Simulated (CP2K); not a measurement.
# MNDO run of CH6SSi (SMILES C[SiH2]S)

Aim: the energy change on altering one bond length of CH6SSi at MNDO, from 2 runs. 

Program for the calculation: CP2K 2026.2.

2 further runs of the same task are left out: 1 that didn't finish, 1 set aside as unsound or not needed.

**1. The structure to begin with**

CH6SSi: 9 atoms, total charge 0, spin state singlet. SMILES: `C[SiH2]S`. Geometry: relaxed at GFN2-xTB. This is one conformer, not always the lowest.

Bond lengths: C1–Si2 1.888 Å, Si2–S3 2.157 Å, C1–H4 1.087 Å, C1–H5 1.086 Å, C1–H6 1.087 Å, Si2–H7 1.461 Å, Si2–H8 1.461 Å, S3–H9 1.323 Å. Some angles: C1–Si2–S3 106.0°, C1–Si2–H7 112.6°, C1–Si2–H8 112.7°, S3–Si2–H7 107.1°, S3–Si2–H8 107.1°, Si2–C1–H4 111.3°, Si2–C1–H5 110.8°, Si2–C1–H6 111.2°, Si2–S3–H9 96.4°, H7–Si2–H8 110.9°.

**2. Energy and forces at MNDO**

The input, mol.inp:

```
&GLOBAL
 PROJECT mol
 RUN_TYPE ENERGY_FORCE
 PRINT_LEVEL MEDIUM
&END
&FORCE_EVAL
 METHOD QUICKSTEP
 &DFT
  &QS
   METHOD MNDO
   EPS_DEFAULT 1.0E-10
   &SE
    &COULOMB
     CUTOFF [angstrom] 50
     RC_RANGE [angstrom] 0
    &END
    &EXCHANGE
     CUTOFF [angstrom] 50
     RC_RANGE [angstrom] 0
    &END
   &END
  &END
  &POISSON
   PERIODIC NONE
   POISSON_SOLVER ANALYTIC
  &END
  &SCF
   SCF_GUESS ATOMIC
   EPS_SCF 1.0E-07
   MAX_SCF 50
   &OT
    MINIMIZER DIIS
    PRECONDITIONER FULL_SINGLE_INVERSE
   &END
   &OUTER_SCF
    EPS_SCF 1.0E-07
    MAX_SCF 10
   &END
  &END
  &PRINT
   &MOMENTS
    PERIODIC F
    REFERENCE COM
    MAX_MOMENT 1
   &END
   &MO_CUBES
    NLUMO 5
    NHOMO -1
    WRITE_CUBE F
   &END
   &HIRSHFELD OFF
   &END
  &END
 &END
 &SUBSYS
  &CELL
   ABC 13.6 13.5 14.3
   PERIODIC NONE
  &END
  &COORD
   C     -0.720050     0.813920    -0.808280
   Si     0.500060    -0.402040    -0.035870
   S     -0.041700    -0.543900     2.047360
   H     -1.744620     0.469760    -0.694490
   H     -0.523740     0.936420    -1.868960
   H     -0.649430     1.792040    -0.339790
   H      1.879410     0.075150    -0.090480
   H      0.389780    -1.744970    -0.599910
   H      0.910280    -1.396390     2.390410
  &END
  &TOPOLOGY
   &CENTER_COORDINATES
   &END
  &END
 &END
 &PRINT
  &FORCES ON
  &END
 &END
&END
```

The run is started by

```bash
$ OMP_NUM_THREADS=1 cp2k.psmp -i mol.inp > mol.out 2>&1
```

Output:

```text
CP2K| version string:                                       CP2K version 2026.2
[...]
 GLOBAL| Method name                                                        CP2K
[...]
 GLOBAL| Run type                                                   ENERGY_FORCE
[...]
                             - Atoms:                                          9
[...]
                             - Spherical basis functions:                     18
[...]
 Number of electrons:                                                         20
[...]
     1 OT DIIS     0.80E-01    0.0     0.32243345       -16.0988333914 -1.61E+01
[...]
    17 OT DIIS     0.80E-01    0.0     0.00000008       -19.4652193789 -1.76E-12
  *** SCF run converged in    17 steps ***
  Core-core repulsion energy [eV]:                            907.29768149258609
  Core Hamiltonian energy [eV]:                              -810.03291776957190
  Two-electron integral energy [eV]:                        -1253.88064019037097
  Electronic energy [eV]:                                   -1436.97323786475727
  Total energy [eV]:                                         -529.67555637217117
  Atomic reference energy [eV]:                               529.33631464624568
  Heat of formation [kcal/mol]:                                -7.82310066710530
[...]
 SE_DIPOLE| Moment [Debye]         -1.35572029       0.46210014       2.22768452
 SE_DIPOLE| Derivative [a.u.]       0.00000000       0.00000000       0.00000000
 *** WARNING in qs_scf_post_se.F:140 :: Printing of MO cube files not ***
 *** implemented for Semi-Empirical method.                           ***
 ENERGY| Total FORCE_EVAL ( QS ) energy [hartree]            -19.465219378931252
 FORCES| Atomic forces [hartree/bohr]
 FORCES|   Atom     x               y               z               |f|
 FORCES|      1  3.15727927E-02 -3.10694056E-02  1.88987235E-02   4.81592250E-02
 FORCES|      2 -9.34248599E-03  7.12733540E-03  1.12989068E-03   1.18049823E-02
 FORCES|      3  2.48067814E-02 -1.26157288E-02 -2.58066026E-02   3.79541006E-02
 FORCES|      4 -1.24024494E-02 -5.66942115E-03  1.54931486E-03   1.37245570E-02
 FORCES|      5  3.38506643E-03  1.01377908E-03 -1.44059594E-02   1.48330067E-02
 FORCES|      6  2.17563031E-03  1.20177651E-02  6.32556616E-03   1.37540115E-02
 FORCES|      7 -2.89504872E-02 -1.02660753E-02  7.72535583E-06   3.07168206E-02
 FORCES|      8  2.86027651E-03  2.86469066E-02  1.08385877E-02   3.07620126E-02
 FORCES|      9 -1.41051248E-02  1.08148446E-02  1.46275374E-03   1.78340982E-02
 FORCES| Sum    -1.66533454E-16 -6.24500451E-16  9.71445147E-17
 FORCES| Total atomic force                                       6.53583401E-16
[...]
```

Run time: 1.1 s. Hardware: 1 thread of Arm Neoverse N1, shared host; peak memory 0.14 GiB.

**3. The distorted shape at the same level**

The input, molecule.inp:

```
&GLOBAL
 PROJECT molecule
 RUN_TYPE ENERGY_FORCE
 PRINT_LEVEL MEDIUM
&END

&FORCE_EVAL
 METHOD QS
 &DFT
  # Quickstep
  &QS
   METHOD MNDO
   EPS_DEFAULT 1.0E-10
   &SE
    &COULOMB
     CUTOFF [angstrom] 50
     RC_RANGE [angstrom] 0
    &END
    &EXCHANGE
     CUTOFF [angstrom] 50
     RC_RANGE [angstrom] 0
    &END
   &END
  &END
  &POISSON
   PERIODIC NONE
   POISSON_SOLVER ANALYTIC
  &END
  &SCF
   SCF_GUESS ATOMIC
   EPS_SCF 1.0E-07
   MAX_SCF 50
   &OT
    MINIMIZER DIIS
    PRECONDITIONER FULL_SINGLE_INVERSE
   &END
   &OUTER_SCF
    EPS_SCF 1.0E-07
    MAX_SCF 10
   &END
  &END
  &PRINT
   &MOMENTS
    PERIODIC F
    REFERENCE COM
    MAX_MOMENT 1
   &END
   &MO_CUBES
    NLUMO 5
    NHOMO -1
    WRITE_CUBE F
   &END
   &HIRSHFELD OFF
   &END
  &END
 &END
 # atoms, cell and kinds
 &SUBSYS
  &CELL
   ABC 13.6 14.1 14.3
   PERIODIC NONE
  &END
  &COORD
   C     -0.762421     0.227066    -1.089365
   Si     0.457689    -0.988894    -0.316955
   S     -0.084071    -1.130754     1.766275
   H     -1.786991    -0.117094    -0.975575
   H     -0.566111     0.349566    -2.150045
   H     -0.649430     1.792040    -0.339790
   H      1.837039    -0.511704    -0.371565
   H      0.347409    -2.331824    -0.880995
   H      0.867909    -1.983244     2.109325
  &END
  &TOPOLOGY
   &CENTER_COORDINATES
   &END
  &END
 &END
 &PRINT
  &FORCES ON
  &END
 &END
&END
```

The run is started by

```bash
$ OMP_NUM_THREADS=1 cp2k.psmp -i molecule.inp -o molecule.out
```

Output:

```text
CP2K| version string:                                       CP2K version 2026.2
[...]
 GLOBAL| Method name                                                        CP2K
[...]
 GLOBAL| Run type                                                   ENERGY_FORCE
[...]
                             - Atoms:                                          9
[...]
                             - Spherical basis functions:                     18
[...]
 Number of electrons:                                                         20
[...]
     1 OT DIIS     0.80E-01    0.0     0.31338168       -16.3532461020 -1.64E+01
[...]
    16 OT DIIS     0.80E-01    0.0     0.00000008       -19.3455127335 -6.00E-13
  *** SCF run converged in    16 steps ***
  Core-core repulsion energy [eV]:                            886.25125173821857
  Core Hamiltonian energy [eV]:                              -803.81778837725471
  Two-electron integral energy [eV]:                        -1217.70327250785999
  Electronic energy [eV]:                                   -1412.66942463118471
  Total energy [eV]:                                         -526.41817289296614
  Atomic reference energy [eV]:                               529.33631464624568
  Heat of formation [kcal/mol]:                                67.29395281345036
[...]
 SE_DIPOLE| Moment [Debye]         -1.32925213       0.82877267       2.37461429
 SE_DIPOLE| Derivative [a.u.]       0.00000000       0.00000000       0.00000000
 *** WARNING in qs_scf_post_se.F:140 :: Printing of MO cube files not ***
 *** implemented for Semi-Empirical method.                           ***
 ENERGY| Total FORCE_EVAL ( QS ) energy [hartree]            -19.345512733492946
 FORCES| Atomic forces [hartree/bohr]
 FORCES|   Atom     x               y               z               |f|
 FORCES|      1  3.85328799E-02  4.71928721E-02  5.78035945E-02   8.39833647E-02
 FORCES|      2 -1.09499078E-02  1.87992194E-02  4.14451837E-03   2.21469674E-02
 FORCES|      3  2.46848959E-02 -1.28203641E-02 -2.60743256E-02   3.81257954E-02
 FORCES|      4 -6.11611576E-03  1.04206048E-02  7.38178056E-03   1.41593277E-02
 FORCES|      5  3.02912802E-03  1.44192398E-02 -2.45405359E-03   1.49369499E-02
 FORCES|      6 -8.26511667E-03 -1.07144222E-01 -5.22994726E-02   1.19513310E-01
 FORCES|      7 -2.89989808E-02 -1.06566945E-02 -2.13289844E-04   3.08958172E-02
 FORCES|      8  2.13231815E-03  2.90062521E-02  1.02487499E-02   3.08374174E-02
 FORCES|      9 -1.40491008E-02  1.07830923E-02  1.46249822E-03   1.77705153E-02
 FORCES| Sum    -6.93889390E-18  8.32667268E-17 -4.02455846E-16
 FORCES| Total atomic force                                       4.11037960E-16
[...]
```

Wall time 1.1 s (1 thread of Arm Neoverse N1, shared host); peak memory 0.14 GiB.

**4. Outcome**

At MNDO:

| quantity | value |
| --- | --- |
| first shape: total energy | -19.46522 Eh |
| first shape: dipole moment | 2.65 D |
| first shape: heat of formation at this unrelaxed shape | -7.8 kcal/mol |
| first shape: largest force on an atom | 2.476 eV/Å |
| distorted shape: total energy | -19.34551 Eh |
| distorted shape: dipole moment | 2.84 D |
| distorted shape: heat of formation at this unrelaxed shape | 67.3 kcal/mol |
| distorted shape: largest force on an atom | 6.146 eV/Å |
| energy change with the C1–H6 bond stretched from 1.087 to 1.739 Å | 3.257 eV |

In words: One bond (distorted shape) is far stretched, which a spin-restricted single reference describes badly. With the C1–H6 bond stretched from 1.087 to 1.739 Å the energy rises by 3.26 eV (314 kJ/mol). The first shape isn't relaxed at this level, so the change isn't measured from a minimum. A restricted reference can't describe the breaking bond well at this length. The largest force (first shape) is 2.48 eV/Å: the shape isn't a stationary point for this species at this level.
